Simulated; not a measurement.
# Interaction energy ladder

The pair of CH$_{4}$ (SMILES C, atoms 1–5) and CH$_{2}$F$_{2}$ (SMILES FCF, atoms 6–10), both closed shells, in one local arrangement (a lower one may exist), relaxed at PBE0-D4/def2-TZVP:

C1  (0.123, 0.053, -1.793)
H2  (-0.303, 0.913, -1.277)
H3  (0.974, -0.324, -1.227)
H4  (0.453, 0.353, -2.787)
H5  (-0.631, -0.730, -1.888)
F6  (1.155, -0.316, 1.679)
C7  (-0.174, -0.106, 1.810)
F8  (-0.423, 1.209, 1.616)
H9  (-0.699, -0.680, 1.041)
H10  (-0.474, -0.374, 2.826)
(Å)

Computed with an electronic-structure code (basis: def2-TZVPPD, with def2-QZVPPD for the basis limit); correlated methods freeze the cores. B3LYP uses VWN-RPA correlation. Extrapolation: Hartree–Fock as exp(−7.88 √X), correlation as X^−2.97. Interaction energies count from these two fragments, frozen as in the pair, with the counterpoise correction; negative means bound.

(1) What is the interaction energy by CCSD(T) at an estimated basis limit (MP2 extrapolated from triple and quadruple zeta, plus CCSD(T) − MP2 in triple zeta)? (An estimate is asked for; the value comes from the calculation.)

T1 diagnostic: at most 0.012.

## Answers

(1) The calculation gives: -4.2 kJ/mol. Hartree–Fock alone gives 1.4 kJ/mol at the basis limit, so without correlation the pair would not bind at this distance. It counts from the two fragments frozen as in the pair.

The same quantity by other methods in triple zeta, and each one's difference from that estimate:
```csv
method,E_int (kJ/mol),difference
PBE-D4,-4.5,-0.3
revPBE-D4,-3.2,1.0
BLYP-D4,-2.7,1.5
r2SCAN-D4,-4.2,0.0
B97M-V,-3.8,0.4
PBE0-D4,-4.1,0.1
B3LYP-D4,-3.4,0.8
HSE06-D4,-4.1,0.1
wB97X-V,-4.4,-0.2
wB97M-V,-4.0,0.2
B2PLYP,-1.1,3.1
HF,1.4,5.6
MP2,-3.4,0.8
CCSD,-3.0,1.2
CCSD(T),-3.7,0.5
```
Differences are method less estimate.

Basis-set superposition shift (counterpoise-corrected less uncorrected): CCSD(T) 1.3; MP2 1.3; HF 0.1; PBE0-D4 0.2; wB97M-V 0.2 kJ/mol.

For scale, one of the runs: CCSD(T)/def2-TZVPPD, 256 basis functions, launched by `dft run in.yaml --threads 4 --pin off --events-out ev --progress --plain --max-ram 9574MiB`. Hardware: 4 CPU threads of an Arm Neoverse V1, shared host. Wall time 2.5 min; peak host memory 6.2 GiB.
